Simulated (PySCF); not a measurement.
# SF under other conditions, part 2 of 2

PySCF 2.14.0; each run moves one setting of the base script, with the edits that it forces. Earlier steps stand in the parts before.

## 6. Bond 1.648 Å

Run 4 changes bond length: 1.6 Å → 1.648 Å.

The input, input.py:

```python
from pyscf import gto, scf, cc

mol = gto.M(
    atom='S 0 0 0; F 0 0 1.648',
    basis='cc-pvdz',
    charge=0,
    spin=1,
    verbose=4,
)
mf = scf.UHF(mol)
mf.kernel()
mycc = cc.CCSD(mf)
mycc.kernel()
mycc.ccsd_t()
mf.dip_moment()
print('orbital energies (hartree):', [e[max(0, n-3):n+3].round(4) for e, n in zip(mf.mo_energy, mol.nelec)])
```

Launch:

```bash
$ OMP_NUM_THREADS=1 python input.py
```

The log of the run:

```text
[... 11 set-up lines left out, the same as in an earlier log ...]
[INPUT]  2 F      0.000000000000   0.000000000000   1.648000000000 AA    0.000000000000   0.000000000000   3.114268653283 Bohr   0.0
[... 1 set-up line left out, the same as in an earlier log ...]
nuclear repulsion = 46.2387854201942
[... 22 set-up lines left out, the same as in an earlier log ...]
init E= -496.770432418389
[... the frontier-level lines of each cycle are left out ...]

cycle= 1 E= -496.869777685289  delta_E= -0.0993  |g|= 0.277  |ddm|= 1.02
cycle= 2 E= -496.897541740925  delta_E= -0.0278  |g|= 0.155  |ddm|= 0.282
cycle= 3 E= -496.90611010885  delta_E= -0.00857  |g|= 0.0363  |ddm|= 0.097
cycle= 4 E= -496.906977999412  delta_E= -0.000868  |g|= 0.0109  |ddm|= 0.0303
cycle= 5 E= -496.907179169862  delta_E= -0.000201  |g|= 0.00449  |ddm|= 0.0172
cycle= 6 E= -496.907227363536  delta_E= -4.82e-05  |g|= 0.00139  |ddm|= 0.0103
cycle= 7 E= -496.907231441092  delta_E= -4.08e-06  |g|= 0.000302  |ddm|= 0.0035
cycle= 8 E= -496.907231615899  delta_E= -1.75e-07  |g|= 0.000153  |ddm|= 0.000609
cycle= 9 E= -496.90723168587  delta_E= -7e-08  |g|= 9.56e-05  |ddm|= 0.000381
cycle= 10 E= -496.90723172393  delta_E= -3.81e-08  |g|= 3.5e-05  |ddm|= 0.000418
cycle= 11 E= -496.907231727687  delta_E= -3.76e-09  |g|= 8.1e-06  |ddm|= 0.00015
cycle= 12 E= -496.907231727797  delta_E= -1.1e-10  |g|= 2.22e-06  |ddm|= 1.8e-05
Extra cycle  E= -496.907231727803  delta_E= -5.91e-12  |g|= 1.28e-06  |ddm|= 2.4e-06
converged SCF energy = -496.907231727803  <S^2> = 0.76043421  2S+1 = 2.0104071

******** <class 'pyscf.cc.uccsd.UCCSD'> ********
CC2 = 0
CCSD nocc = (np.int64(13), np.int64(12)), nmo = (32, 32)
max_cycle = 50
direct = 0
conv_tol = 1e-07
conv_tol_normt = 1e-06
diis_space = 6
diis_start_cycle = 0
diis_start_energy_diff = 1e+09
Init t2, MP2 energy = -0.302465240845766
Init E_corr(UCCSD) = -0.302465240847127
cycle = 1  E_corr(UCCSD) = -0.308492184053923  dE = -0.00602694321  norm(t1,t2) = 0.0800755
cycle = 2  E_corr(UCCSD) = -0.317800746755847  dE = -0.0093085627  norm(t1,t2) = 0.0258841
cycle = 3  E_corr(UCCSD) = -0.318102429442014  dE = -0.000301682686  norm(t1,t2) = 0.0189274
cycle = 4  E_corr(UCCSD) = -0.320274923267838  dE = -0.00217249383  norm(t1,t2) = 0.00975124
cycle = 5  E_corr(UCCSD) = -0.320215122595152  dE = 5.98006727e-05  norm(t1,t2) = 0.00369436
cycle = 6  E_corr(UCCSD) = -0.320094019979624  dE = 0.000121102616  norm(t1,t2) = 0.00109222
cycle = 7  E_corr(UCCSD) = -0.320125710645803  dE = -3.16906662e-05  norm(t1,t2) = 0.000486122
cycle = 8  E_corr(UCCSD) = -0.320133891859408  dE = -8.18121361e-06  norm(t1,t2) = 0.000124677
cycle = 9  E_corr(UCCSD) = -0.320131572663398  dE = 2.31919601e-06  norm(t1,t2) = 5.3445e-05
cycle = 10  E_corr(UCCSD) = -0.320131643443922  dE = -7.07805234e-08  norm(t1,t2) = 1.83876e-05
cycle = 11  E_corr(UCCSD) = -0.320131574148785  dE = 6.92951369e-08  norm(t1,t2) = 7.30915e-06
cycle = 12  E_corr(UCCSD) = -0.320131432033196  dE = 1.42115589e-07  norm(t1,t2) = 3.29789e-06
cycle = 13  E_corr(UCCSD) = -0.320131403013279  dE = 2.90199175e-08  norm(t1,t2) = 1.20415e-06
cycle = 14  E_corr(UCCSD) = -0.320131363460302  dE = 3.95529767e-08  norm(t1,t2) = 4.8844e-07
UCCSD converged
E(UCCSD) = -497.2273630912632  E_corr = -0.3201313634603019
UCCSD(T) correction = -0.00684304471450482
Dipole moment(X, Y, Z, Debye): -0.00000, -0.00000, -1.74442
orbital energies (hartree): [array([-0.6542, -0.4732, -0.4103,  0.1008,  0.6124,  0.6152]), array([-0.652 , -0.6302, -0.3895,  0.0035,  0.1243,  0.639 ])]
```

It took 4.3 s on 1 thread of Arm Neoverse V1, shared host.

This run: E(SCF) = -496.907232 Eh (+0.0101 eV from the base), 12 cycles, E(CCSD) − E(SCF) = -0.32013 Eh, (T) = -0.00684 Eh, ⟨S²⟩ = 0.760, μ = 1.74 D (of the SCF density).

## 7. Sextet

Run 5 changes spin (2S): 1 → 5.

The input, input.py:

```python
from pyscf import gto, scf, cc

mol = gto.M(
    atom='S 0 0 0; F 0 0 1.6',
    basis='cc-pvdz',
    charge=0,
    spin=5,
    verbose=4,
)
mf = scf.UHF(mol)
mf.kernel()
mycc = cc.CCSD(mf)
mycc.kernel()
mycc.ccsd_t()
mf.dip_moment()
print('orbital energies (hartree):', [e[max(0, n-3):n+3].round(4) for e, n in zip(mf.mo_energy, mol.nelec)])
```

Launch:

```bash
$ OMP_NUM_THREADS=1 python input.py
```

The log of the run:

```text
[... 6 set-up lines left out, the same as in an earlier log ...]
[INPUT] spin (= nelec alpha-beta = 2S) = 5
[... 27 set-up lines left out, the same as in an earlier log ...]
number electrons alpha = 15  beta = 10
[... 1 set-up line left out, the same as in an earlier log ...]
init E= -496.852207277136
[... the frontier-level lines of each cycle are left out ...]

cycle= 1 E= -495.986303888974  delta_E= 0.866  |g|= 0.266  |ddm|= 9.14

cycle= 2 E= -496.045259149954  delta_E= -0.059  |g|= 0.115  |ddm|= 0.922

cycle= 3 E= -496.053944522585  delta_E= -0.00869  |g|= 0.0559  |ddm|= 0.203

cycle= 4 E= -496.057126869267  delta_E= -0.00318  |g|= 0.0246  |ddm|= 0.146

cycle= 5 E= -496.058376502802  delta_E= -0.00125  |g|= 0.0145  |ddm|= 0.0971

cycle= 6 E= -496.059118628676  delta_E= -0.000742  |g|= 0.00981  |ddm|= 0.0978

cycle= 7 E= -496.059753520444  delta_E= -0.000635  |g|= 0.00688  |ddm|= 0.214

cycle= 8 E= -496.060227116238  delta_E= -0.000474  |g|= 0.00592  |ddm|= 0.274

cycle= 9 E= -496.061056347807  delta_E= -0.000829  |g|= 0.00356  |ddm|= 0.69

cycle= 10 E= -496.061289610485  delta_E= -0.000233  |g|= 0.00145  |ddm|= 0.43

cycle= 11 E= -496.061318278707  delta_E= -2.87e-05  |g|= 0.000647  |ddm|= 0.236

cycle= 12 E= -496.061316922247  delta_E= 1.36e-06  |g|= 0.000708  |ddm|= 0.0799

cycle= 13 E= -496.061319433269  delta_E= -2.51e-06  |g|= 0.000242  |ddm|= 0.0374

cycle= 14 E= -496.061319790285  delta_E= -3.57e-07  |g|= 3.96e-05  |ddm|= 0.0221

cycle= 15 E= -496.061319797165  delta_E= -6.88e-09  |g|= 1.05e-05  |ddm|= 0.00173

cycle= 16 E= -496.061319797653  delta_E= -4.87e-10  |g|= 3.86e-06  |ddm|= 0.000462

Extra cycle  E= -496.061319797676  delta_E= -2.34e-11  |g|= 2.1e-06  |ddm|= 3.07e-05
converged SCF energy = -496.061319797676  <S^2> = 8.7551969  2S+1 = 6.0017321

******** <class 'pyscf.cc.uccsd.UCCSD'> ********
CC2 = 0
CCSD nocc = (np.int64(15), np.int64(10)), nmo = (32, 32)
max_cycle = 50
direct = 0
conv_tol = 1e-07
conv_tol_normt = 1e-06
diis_space = 6
diis_start_cycle = 0
diis_start_energy_diff = 1e+09
Init t2, MP2 energy = -0.249000185859492
Init E_corr(UCCSD) = -0.249000185866015
cycle = 1  E_corr(UCCSD) = -0.265754328851947  dE = -0.016754143  norm(t1,t2) = 0.0795455
cycle = 2  E_corr(UCCSD) = -0.273211748836052  dE = -0.00745741998  norm(t1,t2) = 0.042103
cycle = 3  E_corr(UCCSD) = -0.275693468098053  dE = -0.00248171926  norm(t1,t2) = 0.0374125
cycle = 4  E_corr(UCCSD) = -0.280240102020731  dE = -0.00454663392  norm(t1,t2) = 0.0316015
cycle = 5  E_corr(UCCSD) = -0.282213480967767  dE = -0.00197337895  norm(t1,t2) = 0.0252178
cycle = 6  E_corr(UCCSD) = -0.28429459306395  dE = -0.0020811121  norm(t1,t2) = 0.0165951
cycle = 7  E_corr(UCCSD) = -0.284764485703361  dE = -0.000469892639  norm(t1,t2) = 0.0089364
cycle = 8  E_corr(UCCSD) = -0.284525904693347  dE = 0.00023858101  norm(t1,t2) = 0.0038114
cycle = 9  E_corr(UCCSD) = -0.284553878520088  dE = -2.79738267e-05  norm(t1,t2) = 0.00216862
cycle = 10  E_corr(UCCSD) = -0.284472869680194  dE = 8.10088399e-05  norm(t1,t2) = 0.000690351
cycle = 11  E_corr(UCCSD) = -0.284477383533988  dE = -4.51385379e-06  norm(t1,t2) = 0.000425907
cycle = 12  E_corr(UCCSD) = -0.284460794070106  dE = 1.65894639e-05  norm(t1,t2) = 0.000249552
cycle = 13  E_corr(UCCSD) = -0.28446859306842  dE = -7.79899831e-06  norm(t1,t2) = 0.000139131
cycle = 14  E_corr(UCCSD) = -0.2844695101563  dE = -9.1708788e-07  norm(t1,t2) = 6.28729e-05
cycle = 15  E_corr(UCCSD) = -0.284471829079126  dE = -2.31892283e-06  norm(t1,t2) = 3.00566e-05
cycle = 16  E_corr(UCCSD) = -0.284472537835962  dE = -7.08756835e-07  norm(t1,t2) = 1.53731e-05
cycle = 17  E_corr(UCCSD) = -0.284473047151723  dE = -5.09315761e-07  norm(t1,t2) = 1.06451e-05
cycle = 18  E_corr(UCCSD) = -0.284472692656891  dE = 3.54494832e-07  norm(t1,t2) = 5.27811e-06
cycle = 19  E_corr(UCCSD) = -0.284472499607565  dE = 1.93049326e-07  norm(t1,t2) = 2.5231e-06
cycle = 20  E_corr(UCCSD) = -0.284472445383449  dE = 5.42241163e-08  norm(t1,t2) = 1.30663e-06
cycle = 21  E_corr(UCCSD) = -0.284472446496775  dE = -1.1133266e-09  norm(t1,t2) = 8.41874e-07
UCCSD converged
E(UCCSD) = -496.3457922441727  E_corr = -0.2844724464967754
UCCSD(T) correction = -0.0069249411038358
Dipole moment(X, Y, Z, Debye): -0.00000,  0.00000, -1.02972
orbital energies (hartree): [array([-0.5095, -0.3732,  0.2241,  0.5726,  0.5784,  0.5784]), array([-0.7041, -0.7034, -0.7034, -0.1192,  0.0485,  0.0485])]
```

Run time: 5.2 s. Hardware: 1 thread of Arm Neoverse V1, shared host.

Result: E(SCF) = -496.061320 Eh (+23.0285 eV from the base), E(CCSD) − E(SCF) = -0.28447 Eh, (T) = -0.00692 Eh, ⟨S²⟩ = 8.755, μ = 1.03 D (of the SCF density).

This is not the lowest spin state: the same input with spin=1 ends 23.03 eV lower.

## 8. All runs together

This closing draws on all 2 parts.

```
                     run  E(SCF) (hartree)  from base (eV)  cycles  gap, α spin (eV)  SCF dipole (D)                  after the SCF
                    base       -496.907601               0      11             14.17            1.50  CCSD(T) correlation -8.838 eV
bond 0.1 Å (poor choice)        -76.922822     +11428.3680      10             16.84            0.84  CCSD(T) correlation -6.890 eV
            bond 1.792 Å       -496.893337         +0.3881      14             13.12            2.40  CCSD(T) correlation -9.077 eV
               charge +2       -495.753991        +31.3913      15             11.90             n/a  CCSD(T) correlation -9.372 eV
            bond 1.648 Å       -496.907232         +0.0101      12             13.91            1.74  CCSD(T) correlation -8.897 eV
                  sextet       -496.061320        +23.0285      16              9.48            1.03  CCSD(T) correlation -7.929 eV
```

In words: Of the runs whose energies can be compared, “bond 0.1 Å” moves the SCF energy most (+11428.368 eV). The sextet solution found lies 23.03 eV above the base doublet at this geometry and level. With bond 0.1 Å the frontier gap moves by over 1.5 eV, which can mean another electronic state rather than the bond length alone. Rows marked «poor choice» come from settings spoiled on purpose.
